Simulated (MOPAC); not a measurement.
# PM3 run of CH4ClSi (SMILES [CH2][SiH2]Cl)

What is the vertical ionisation energy of CH4ClSi at PM3? 

The calculation is run with MOPAC 23.2.5.

8 further runs of the same task are left out: 8 set aside as unsound or not needed.

## (1) The system as given

The species is CH4ClSi (7 atoms), meant as a doublet with charge 0. As SMILES, `[CH2][SiH2]Cl`. The shape was relaxed beforehand at PM3. This is one conformer, not always the lowest.

Bond lengths: C1–Si2 1.775 Å, Si2–Cl3 2.101 Å, C1–H4 1.082 Å, C1–H5 1.082 Å, Si2–H6 1.494 Å, Si2–H7 1.494 Å. Angles: C1–Si2–Cl3 109.3°, C1–Si2–H6 111.0°, C1–Si2–H7 111.0°, Cl3–Si2–H6 108.0°, Cl3–Si2–H7 108.0°, Si2–C1–H4 123.2°, Si2–C1–H5 123.5°, H6–Si2–H7 109.5°, H4–C1–H5 113.4°.

## (2) Vibrational wavenumbers at PM3

input.mop reads:

```
UHF THERMO(298,398,100) FORCE PM3 AUX(PRECISION=6) THREADS=1
CH4ClSi

C -0.930144 1 0.076263 1 -0.574077 1
Si 0.666536 1 -0.007164 1 0.197838 1
Cl 0.576128 1 -1.308108 1 1.845086 1
H -1.135502 1 0.684620 1 -1.445430 1
H -1.792783 1 -0.474237 1 -0.221723 1
H 1.091888 1 1.336712 1 0.693852 1
H 1.692733 1 -0.535085 1 -0.751487 1
```

Launch:

```
$ mopac input.mop
```

input.out:

```text
MOPAC v23.2.5
PM3 CALCULATION RESULTS
[...]
           Empirical Formula: C H4 Si Cl  =     7 atoms
      MOLECULAR POINT GROUP   :   Cs
[...]
 DIPOLE           X         Y         Z       TOTAL
 POINT-CHG.    -0.302    -2.101     0.000     2.122
 HYBRID        -0.700    -0.193     0.000     0.726
 SUM           -1.002    -2.294     0.000     2.503
          GRADIENT NORM =   0.01160
[...]
          ZERO POINT ENERGY      24.335 KCAL/MOL
[...]
 FREQUENCY           188.30         C 1 -- Si2         +37.8% (342.1%)      1.8%
[...]
 FREQUENCY           188.51         C 1 -- H 5         +47.1% (168.3%)      0.0%
[...]
 FREQUENCY          1898.03         Si2 -- H 6         +49.8% ( 71.4%)     98.6%
[...]
 FREQUENCY          1913.36         Si2 -- H 7         +49.9% ( 70.1%)     98.3%
[...]
 FREQUENCY          3181.94         C 1 -- H 4         +57.7% ( 77.7%)     98.0%
[...]
 FREQUENCY          3189.24         C 1 -- H 5         +58.6% ( 75.6%)     97.8%
[...]
   TEMP. (K)   PARTITION FUNCTION   H.O.F.    ENTHALPY  HEAT CAPACITY ENTROPY
                                   KCAL/MOL   CAL/MOLE    CAL/K/MOL  CAL/K/MOL
 298.00  VIB.     0.4674D+01                  1517.4899    11.5256     8.1567
         ROT.     0.5600D+05                   888.2803     2.9808    24.7071
         INT.     0.2618D+06                  2405.7702    14.5064    32.8638
         TRA.     0.6863D+27                  1480.4672     4.9680    39.0350
         TOT.                      -11.542    3886.2374    19.4744    71.8987
 298.00  VIB.     0.4674D+01                  1517.4899    11.5256     8.1567
         ROT.     0.5600D+05                   888.2803     2.9808    24.7071
[...]
           FORCE CONSTANT IN CARTESIAN COORDINATES (Millidynes/A)
    ATOM   CHEMICAL       X               Y               Z
   NUMBER   SYMBOL  FORCE CONSTANT  FORCE CONSTANT  FORCE CONSTANT
      1       C        6.063648        7.979471        1.013255
      2      Si        3.715162        2.657557        3.162438
      3      Cl        0.301801        1.279348        0.148652
      4       H        2.077611        4.121638        0.124302
      5       H        2.102395        4.102013        0.122720
      6       H        0.491510        0.636473        1.469612
      7       H        0.491613        0.636640        1.469341
[...]
 * JOB ENDED NORMALLY *
[...]
```

It took 0.12 s on 1 thread of Arm Neoverse V2, shared host.

## (3) The singlet cation: the energy at PM3

mol.mop reads:

```
charge=1 disp 1scf singlet pm3 aux(precision=9) threads=1
CH4ClSi

C     -0.930144 1     0.076263 1    -0.574077 1
Si     0.666536 1    -0.007164 1     0.197838 1
Cl     0.576128 1    -1.308108 1     1.845086 1
H     -1.135502 1     0.684620 1    -1.445430 1
H     -1.792783 1    -0.474237 1    -0.221723 1
H      1.091888 1     1.336712 1     0.693852 1
H      1.692733 1    -0.535085 1    -0.751487 1
```

Launch:

```
$ mopac mol.mop
```

mol.out:

```text
MOPAC v23.2.5
PM3 CALCULATION RESULTS
[...]
           Empirical Formula: C H4 Si Cl  =     7 atoms
      MOLECULAR POINT GROUP   :   Cs
[...]
     SCF FIELD WAS ACHIEVED
[...]
                              SUM =        203.38533 KCAL/MOL = FINAL HEAT OF FORMATION
          TOTAL ENERGY            =       -560.09202 EV
          ELECTRONIC ENERGY       =      -1269.22510 EV
          CORE-CORE REPULSION     =        709.13309 EV
          COSMO AREA              =        111.49 SQUARE ANGSTROMS
          COSMO VOLUME            =        100.14 CUBIC ANGSTROMS
          IONIZATION POTENTIAL    =         14.742028 EV
          HOMO LUMO ENERGIES (EV) =        -14.742 -8.674
          NO. OF FILLED LEVELS    =          9
          MOLECULAR WEIGHT        =         79.5811         POINT GROUP:  Cs
[...]
                             CARTESIAN COORDINATES
   1    C       -0.930144000     0.076263000    -0.574077000
   2   Si        0.666536000    -0.007164000     0.197838000
   3   Cl        0.576128000    -1.308108000     1.845086000
   4    H       -1.135502000     0.684620000    -1.445430000
   5    H       -1.792783000    -0.474237000    -0.221723000
   6    H        1.091888000     1.336712000     0.693852000
   7    H        1.692733000    -0.535085000    -0.751487000
           Empirical Formula: C H4 Si Cl  =     7 atoms
      MOLECULAR POINT GROUP   :   Cs
[...]
              NET ATOMIC CHARGES AND DIPOLE CONTRIBUTIONS
  ATOM NO.   TYPE          CHARGE      No. of ELECS.   s-Pop       p-Pop
    1          C           0.219755        3.7802     1.31894     2.46130
    2         Si           0.918973        3.0810     0.90204     2.17899
    3         Cl          -0.205183        7.2052     1.97444     5.23074
    4          H           0.077765        0.9222     0.92224
    5          H           0.086811        0.9132     0.91319
    6          H          -0.049145        1.0491     1.04915
    7          H          -0.048975        1.0490     1.04897
 DIPOLE           X         Y         Z       TOTAL
 POINT-CHG.    -2.115     3.901    -5.933     7.409
 HYBRID        -1.022     0.320    -0.839     1.361
 SUM           -3.137     4.220    -6.772     8.574
[...]
 * JOB ENDED NORMALLY *
[...]
```

Wall time 0.02 s (1 thread of Arm Neoverse V2, shared host).

## (4) Summary of results

Level: PM3.

| quantity | value |
| --- | --- |
| run 2, PM3: heat of formation | -11.5 kcal/mol |
| run 2, PM3: lowest harmonic wavenumber | 188 cm⁻¹ |
| run 2, PM3: highest harmonic wavenumber | 3189 cm⁻¹ |
| run 2, PM3: zero-point energy | 101.8 kJ/mol |
| singlet cation: total energy | -20.58300 Eh |
| singlet cation: HOMO energy | -14.74 eV |
| singlet cation: LUMO energy | -8.67 eV |
| singlet cation: HOMO–LUMO gap | 6.07 eV |
| singlet cation: heat of formation | 203.4 kcal/mol |
| vertical ionisation energy (to the singlet cation) | 9.320 eV |

What this shows: Removing an electron at fixed nuclei costs 9.32 eV (215 kcal/mol). Only the singlet of the ionised species was computed; a triplet could lie lower. All 15 modes (run 2, PM3) are real, so the shape is a minimum at this level.
